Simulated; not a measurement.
Cartesian coordinates in Å:
```
O -1.499 1.368 0.993
C -0.860 0.495 0.210
N 0.345 0.190 0.396
C 0.996 -0.736 -0.446
F 0.194 -1.251 -1.458
H -0.867 1.669 1.661
H -1.506 0.105 -0.574
H 1.850 -0.253 -0.930
H 1.347 -1.587 0.147
```

Charge 0, multiplicity 1.

Task: List the CAM-B3LYP/def2-TZVPP orbital energies in eV. (Best estimate.)

Result: The calculation gave: Occupied: -673.34, -523.79, -391.55, -281.73, -281.73, -34.94, -32.04, -27.55, -21.78, -19.52, -16.86, -16.32, -15.95, -14.89, -13.67, -13.48, -12.19, -11.95, -9.91, -9.33. Lowest empty: 1.42, 2.08, 2.63, 3.11, 4.17, 4.33, 4.68, 5.96.
